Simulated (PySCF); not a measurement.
Structure problem from calculated spectra and properties.

Formula: C4H7F.

| Item | Value |
| --- | --- |
| XPS | C1s 290.3, C1s 290.7, C1s 291.1, C1s 293.1, F1s 692.4 eV [ΔSCF SCAN, pcX-2 on the ionised atom, pcseg-1 elsewhere, spin-free X2C] |
| NMR, other nuclei | isotropic shieldings of nuclei other than C and H, by class: 418 (1 F) ppm [GIAO PBE0/pcSseg-1] |
| Dipole | 1.78 D [CAM-B3LYP/def2-SVPD] |
| 13C NMR | chemical shifts (computed TMS as zero) by class: 144.9 (1 C), 123.7 (1 C), 84.7 (1 C), 39.7 (1 C) ppm [GIAO PBE0/pcSseg-1] |
| Rotational structure | rotational constants A, B, C: 13.028, 2.667, 2.416 GHz [PBE0-D3(BJ)/def2-SVP] |
| UV, first state | lowest singlet excitation: 7.35 eV (169 nm, f = 0.303) [TDDFT CAM-B3LYP/def2-SVPD] |
| Couplings | largest of the computed one-bond spin–spin couplings (means over like bonds): 19F–13C -235.2, 13C–1H +169.3, 13C–1H +163.3, 13C–1H +163.0, 13C–1H +154.4 (×2), 13C–1H +131.1 (×2), 13C–13C +76.9, 13C–13C +45.9 Hz [B3LYP/pcJ-1, spin–dipole term left out for some pairs] |

Electronic properties: PySCF, gas phase, density fitting. Levels stand in brackets. One conformer (not necessarily the lowest) at the PBE0-D3(BJ)/def2-SVP geometry, without solvent, vibrations or thermal averaging. NMR values are class means; diastereotopic atoms form classes of their own.

Question: Give a SMILES that accounts for the data.

Answer: Numbering: `[CH2:1]=[CH:2][CH2:3][CH2:4][F:5]`. Its formula, C4H7F, gives 1 degree of unsaturation: 0 rings and 1 π bond in the structure found. 4 carbons fall into 4 classes; from least to most shielded: alkene CH carbon [C2] (144.9 ppm), terminal =CH2 carbon [C1] (123.7 ppm), sp3 C–F carbon [C4] (84.7 ppm), allylic carbon [C3] (39.7 ppm). The other shieldings belong to: 418 ppm, alkyl fluorine [F5]. The couplings run between: -235.2 Hz, alkyl fluorine [F5] and sp3 C–F carbon [C4]; +169.3 Hz, terminal =CH2 carbon [C1] and its hydrogen; +163.3 Hz, terminal =CH2 carbon [C1] and its hydrogen; +163.0 Hz, alkene CH carbon [C2] and its hydrogen; +154.4 Hz, sp3 C–F carbon [C4] and its hydrogen (with 1 like pair); +131.1 Hz, allylic carbon [C3] and its hydrogen (with 1 like pair); +76.9 Hz, terminal =CH2 carbon [C1] and alkene CH carbon [C2]; +45.9 Hz, alkene CH carbon [C2] and allylic carbon [C3]. The core levels belong to: C1s 290.3 eV, terminal =CH2 carbon [C1]; C1s 290.7 eV, alkene CH carbon [C2]; C1s 291.1 eV, allylic carbon [C3]; C1s 293.1 eV, sp3 C–F carbon [C4]; F1s 692.4 eV, alkyl fluorine [F5]. The hole state at 290.7 eV has ⟨S²⟩ = 0.83 against 0.75, so that value is less sure. The optimised geometry has point group C1 and is an asymmetric top. Structure: `C=CCCF`. Computed isomers that give other values at the same levels: `FCC1CC1` (13C chemical shifts (computed TMS as zero) by class: 89.2 (1 C), 12.8 (1 C), 4.4 (2 C) ppm); `CC(C)=CF` (13C chemical shifts (computed TMS as zero) by class: 151.6 (1 C), 119.9 (1 C), 19.3 (1 C), 15.3 (1 C) ppm); `C=C(C)CF` (13C chemical shifts (computed TMS as zero) by class: 148.4 (1 C), 116.2 (1 C), 85.9 (1 C), 19.5 (1 C) ppm). The assignments are read from this structure; whether some other isomer fits the data as well wasn't checked.

Conformer computed: `[CH2:1]=[CH:2][CH2:3][CH2:4][F:5]`: C1–C2–C3–C4 125°, C2–C3–C4–F5 60°.

Time and hardware: 8 timed runs behind this (inputs of 12 atoms) took 8.9 to 54 s of wall time each (median 25 s), on one thread of Arm Neoverse N1 or Arm Neoverse V1 (where recorded). For example: PBE0/pcSseg-1 NMR shielding (4 runs), 8.9 to 17 s each; B3LYP/pcJ-1 indirect spin-spin coupling, 33 s; PBE0-D3(BJ)/def2-SVP geometry optimisation, 48 s; TDDFT CAM-B3LYP/def2-SVPD, 54 s. Each time covers all that its run computed. Some hosts were shared with other jobs, which can slow a run.
